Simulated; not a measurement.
Input file:

```yaml
crystal:
  periodic: [false, false, false]
  atoms:
    - { symbol: Si, position_ang: [0.0, 0.0, 0.0] }
    - { symbol: H, position_ang: [0.0, 0.0, 1.81] }
    - { symbol: H, position_ang: [1.3768, 0.0, -0.4862] }
    - { symbol: H, position_ang: [-0.6877, 1.1914, -0.4862] }
    - { symbol: O, position_ang: [-0.7913, -1.3709, -0.5594] }
    - { symbol: H, position_ang: [-1.2459, -1.8365, 0.2129] }
    - { symbol: O, position_ang: [1.0334, -1.5693, 0.6243] }
    - { symbol: H, position_ang: [0.4671, -2.4013, 0.5398] }
    - { symbol: H, position_ang: [0.5283, -0.8022, 1.7351] }
basis:
  gaussian: { orbitals: "6-31G*" }
hamiltonian:
  xc: pbe0
  dispersion: d4
relax:
  f_tol: 0.15
  max_steps: 25
  restrain:
    - { distance: [0, 6], at: 1.68, k: 30.0 }
    - { distance: [8, 1], at: 0.66, k: 30.0 }
    - { distance: [0, 1], at: 2.66, k: 30.0 }
    - { distance: [8, 6], at: 2.21, k: 30.0 }
```

Command:

```bash
$ dft run input.yaml --threads 1 --pin off --max-ram 2048MiB --backend cpu --events-out ev --progress --plain --runs-dir out
```

Hardware: 1 thread of Arm Neoverse V2, on a shared host.

Q: Roughly how long does this run take, and how much memory?

A: 40 s, with a peak of 0.11 GiB, for 18 ionic steps.
